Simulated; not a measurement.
Input file:

```yaml
crystal:
  periodic: [false, false, false]
  atoms:
    - {symbol: C, position_ang: [0.000000, 0.000000, 1.448800]}
    - {symbol: P, position_ang: [0.000000, 0.000000, -0.146900]}
    - {symbol: H, position_ang: [0.000000, 0.000000, -1.301900]}
basis:
  gaussian: {orbitals: 6-31G}
hamiltonian: {xc: r2scan}
correlation: {method: fic_mrcisd_q, electrons: valence, active_space: {window: {electrons: 2, orbitals: 2}}}
```

```sh
$ dft run in.yaml --threads 1 --pin off --events-out ev --progress --plain --max-ram 2393MiB
```

Problem. One thing in this input was set wrong on purpose, beside settings that are merely unusual. What is the gravest fault, and what does the program do?

Solution. Active space on a functional. How the run ends: refused.
```
Error: invalid value for `correlation.active_space`: it starts from restricted Hartree–Fock orbitals; set hamiltonian.xc: hf without magnetization.spin_polarized
```

Run time: the run behind this (3 atoms in its input) lasted 0.03 s of wall time on one thread of Arm Neoverse V2. The host was shared with other jobs. The program was a development build.
